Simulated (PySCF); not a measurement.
**Highest orbital energy against ionisation energy along the noble gases**

Calculated with PySCF 2.14, no spin-orbit coupling. Each cell gives −ε(HOMO) / ΔSCF in eV; NIST values include spin-orbit coupling, (s) semi-empirical, (t) theoretical.

| species | UHF | LDA | PBE | PBE0 | r2SCAN | NIST (lowest levels) |
| --- | --- | --- | --- | --- | --- | --- |
| Ne (aug-cc-pwCVDZ, non-relativistic) | 23.213 / 19.845 | 13.581 / 22.288 | 13.382 / 21.759 | 16.047 / 21.575 | 14.054 / 21.637 | 21.565 |
| Ar (aug-cc-pwCVDZ, non-relativistic) | 16.116 / 14.669 | 10.420 / 16.062 | 10.307 / 15.786 | 12.008 / 15.803 | 10.768 / 15.878 | 15.760 |
| Kr (aug-cc-pwCVDZ-PP with ECP10MDF, ECP) | 14.259 / 13.137 | 9.378 / 14.345 | 9.245 / 14.061 | 10.740 / 14.116 | 9.666 / 14.214 | 14.000 |
| Xe (aug-cc-pwCVDZ-PP with ECP28MDF, ECP) | 12.442 / 11.578 | 8.391 / 12.689 | 8.246 / 12.408 | 9.539 / 12.479 | 8.619 / 12.530 | 12.130 |
| Rn (aug-cc-pwCVDZ-PP with ECP60MDF, ECP) | 11.654 / 10.873 | 7.927 / 11.997 | 7.756 / 11.695 | 8.964 / 11.757 | 8.104 / 11.773 | 10.748 |

**Question.** How far is −ε(HOMO) from ΔSCF on average for each method, and why?

**Answer.** UHF 1.52 eV; LDA -5.54 eV; PBE -5.35 eV; PBE0 -3.69 eV; r2SCAN -4.96 eV. Hartree-Fock orbital energies lack relaxation and so exceed the ΔSCF value; semilocal functionals have convex E(N) from self-interaction, so their HOMO lies far too high; exact exchange moves hybrids part of the way back.

Cost: 3 of the runs behind this (PySCF) took 0.64 to 4 s of wall time each, on one thread of Arm Neoverse V1. The hosts were shared with other jobs, which can slow a run. Work shared with other runs, such as the integrals, isn't counted.
